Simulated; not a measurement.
Reaction: C2H6S (methylsulfanylmethane, SMILES S(C)C) → C2H6S (ethanethiol, SMILES CCS)
Each species at its own B3LYP-D3(BJ)/def2-TZVP minimum, one conformer: ethanethiol has its C-C-S-H chain anti, not in the slightly more stable gauche form.

Property: isomerisation energy (electronic), in kJ/mol. Radicals and triplets start from unrestricted determinants; spin-orbit coupling is neglected. CBS(X,Y): correlation extrapolated as X^-3, Hartree-Fock from the larger set. A bracket is a step between two methods taken in the basis named. Functionals run without relativity, which enters their misses. '+ core + X2C': CCSD(T) terms for core correlation (cc-pwCVTZ, 1s frozen past Ne) and scalar relativity (cc-pVTZ-DK).

CCSD(T)/CBS(cc-pV(T+d)Z,cc-pV(Q+d)Z) + [CCSDT(Q) - CCSD(T)]/cc-pV(D+d)Z + core + X2C gives -4.9 kJ/mol.

How far off this value is PBE/def2-TZVPD, in which direction, and which of these levels come nearer: B3LYP/def2-TZVPD, wB97M-V/def2-TZVPD, CCSD(T)/CBS(cc-pV(T+d)Z,cc-pV(Q+d)Z) + core + X2C?

PBE gives -1.9 kJ/mol, 3.0 kJ/mol above it. Differences of the others: B3LYP/def2-TZVPD 1.7; wB97M-V/def2-TZVPD 0.6; CCSD(T)/CBS(cc-pV(T+d)Z,cc-pV(Q+d)Z) + core + X2C -0.1 kJ/mol. Nearer than PBE: B3LYP/def2-TZVPD, wB97M-V/def2-TZVPD, CCSD(T)/CBS(cc-pV(T+d)Z,cc-pV(Q+d)Z) + core + X2C.
